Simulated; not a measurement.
System: Br (charge 0, doublet).

Parts of the frozen-core correlation energy in def2-SVP (unnamed code hartree). Frozen orbitals: 14; correlated occupied orbitals by spin: 4 and 3; virtual: 14 and 15. UHF or UKS for open shells. Spin-orbit coupling is left out. No relativistic terms.

```
term                             value
-------------------------  -----------
reference (HF)             -2572.08220
MP2 opposite-spin           (withheld)
MP2 same-spin                 -0.02443
CCSD correlation            (withheld)
(T)                         (withheld)
CCSDT minus CCSD(T)           -0.00020
CCSDT(Q) minus CCSD(T)        -0.00032
T1 diagnostic                    0.005
largest doubles amplitude        0.052
<S^2> of the reference           0.756
```

### Question
What belongs in the gaps?

### Answer

- MP2 opposite-spin, value: -0.07308
- CCSD correlation, value: -0.11228
- (T), value: -0.00133
